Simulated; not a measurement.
# C3H4N: comparison of dispersion corrections in Python

The task is a comparison of dispersion corrections, for C3H4N. SMILES: C[CH]C#N.

All numbers are computed with an electronic-structure code through its Python package. The levels of theory stand in the script.

**1. The system**

Bond lengths: C1–C2 1.522 Å, C2–C3 1.467 Å, C3–N4 1.157 Å, C1–H5 1.111 Å, C1–H6 1.110 Å, C1–H7 1.111 Å, C2–H8 1.110 Å. Angles: C1–C2–C3 110.7°, C1–C2–H8 110.0°, C3–C2–H8 109.4°, C2–C1–H5 110.2°, C2–C1–H6 109.3°, C2–C1–H7 110.5°, H5–C1–H6 108.6°, H5–C1–H7 109.5°, H6–C1–H7 108.8°, C2–C3–N4 180.0°.

The script holds or builds the structure itself.

**2. The code**

File run_disp.py:

```python
'''Size of D3 and D4 in C3H4N.'''

import logging
import sys
import warnings

import dft
from ase import Atoms

logging.basicConfig(stream=sys.stdout, format='%(levelname)s %(message)s')
log = logging.getLogger('c3h4n')
log.setLevel(logging.INFO)


def main() -> None:
    warnings.simplefilter('ignore', dft.DeckWarning)

    atoms = Atoms(['C', 'C', 'C', 'N', 'H', 'H', 'H', 'H'], positions=[
        (-0.8917, 0.3183, -0.0044),
        (0.1831, -0.7168, 0.2937),
        (1.5189, -0.1161, 0.2148),
        (2.573, 0.3574, 0.1528),
        (-0.8386, 1.1487, 0.7315),
        (-1.8908, -0.1589, 0.0724),
        (-0.7663, 0.724, -1.0314),
        (0.1124, -1.5566, -0.4294),
    ])
    c3h4n = dft.Crystal.molecule_from_ase(atoms)

    job = (
        c3h4n.calculation()
        .basis(gaussian='def2-SVP')
        .spin('collinear', total=1)
    )
    for name in ['blyp', 'pbe']:
        for correction in ('d3bj', 'd4'):
            data = job.functional(name, dispersion=correction).run(threads=1, backend='cpu').report
            log.info(f'{name:8s} {correction:5s} total {data["free_energy_ev"]:.5f} eV, of which dispersion {1000 * data["dispersion"]["energy"]["ev"]:.2f} meV')


if __name__ == '__main__':
    main()
```

**3. Running it**

Launch:

```sh
> python run_disp.py
```

Output:

```text
INFO blyp     d3bj  total -4658.78629 eV, of which dispersion -276.90 meV
INFO blyp     d4    total -4658.77117 eV, of which dispersion -261.78 meV
INFO pbe      d3bj  total -4654.50206 eV, of which dispersion -132.28 meV
INFO pbe      d4    total -4654.48512 eV, of which dispersion -115.33 meV
```

Run time: 9.1 s. Hardware: 1 thread of Arm Neoverse V2, shared host; peak memory 0.23 GiB.

**4. What each run gave**

From the records of these 4 runs:

```csv
run,functional,dispersion,energy (eV),<S²>,SCF cycles,CPU time (s)
1,blyp,d3bj,-4658.7863,0.76,18,2.1
2,blyp,d4,-4658.7712,0.76,18,2.1
3,pbe,d3bj,-4654.5021,0.76,18,2.2
4,pbe,d4,-4654.4851,0.76,18,2.2
```

Totals hang on method, basis and potentials, so only like runs compare.

**5. Summary of results**

| quantity | value |
| --- | --- |
| dispersion energy | -276.9 to -115.33 meV |
| runs compared | 4 |

The dispersion term depends on the functional it is damped for, so it isn't a property of the molecule alone. All 4 runs converged. The geometry is a force-field or estimated start, not a minimum of this method, and the basis set is short of its limit. D4 holds the three-body term, and d3bj doesn't. 
